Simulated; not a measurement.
Program: an electronic-structure code.

Input:

```yaml
crystal:
  periodic: [false, false, false]
  atoms:
    - { symbol: B, position_ang: [0.14597, 0.021251, 0.040421] }
    - { symbol: F, position_ang: [0.226121, -0.452948, 1.287941] }
    - { symbol: H, position_ang: [1.141134, 0.462666, -0.485925] }
    - { symbol: "N", position_ang: [-1.077299, -0.003618, -0.623218] }
    - { symbol: H, position_ang: [-1.921554, -0.368858, -0.200436] }
    - { symbol: H, position_ang: [-1.192471, 0.341508, -1.565084] }
basis:
  gaussian: { orbitals: def2-SVP }
hamiltonian:
  xc: pbe0
  dispersion: d4
neb:
  order_check: false
  images: 7
  f_tol: 0.2
  max_iterations: 8
  final_atoms:
    - { symbol: B, position_ang: [0.14597, 0.021251, 0.040421] }
    - { symbol: F, position_ang: [0.226121, -0.452948, 1.287941] }
    - { symbol: H, position_ang: [1.141134, 0.462666, -0.485925] }
    - { symbol: "N", position_ang: [-1.077299, -0.003618, -0.623218] }
    - { symbol: H, position_ang: [-1.921554, -0.368858, -0.200436] }
    - { symbol: H, position_ang: [-1.192471, 0.341508, -1.565084] }
  initial_path: idpp
```

Command:

```bash
$ dft run input.yaml --threads 1 --pin off --max-ram 2048MiB --backend cpu --events-out ev --progress --plain --runs-dir out
```

Problem. What does the program answer?

Solution. The program refused the input.

```
Error: invalid value for `neb.final_atoms`: is identical to crystal.atoms — the two endpoints must differ for a path to exist
```

The PBE0-D4/def2-SVP path search behind this (6 atoms in its input) lasted 0.03 s of wall time on one thread of Arm Neoverse V1. The host was shared, so the time is rough. The program was a development build.
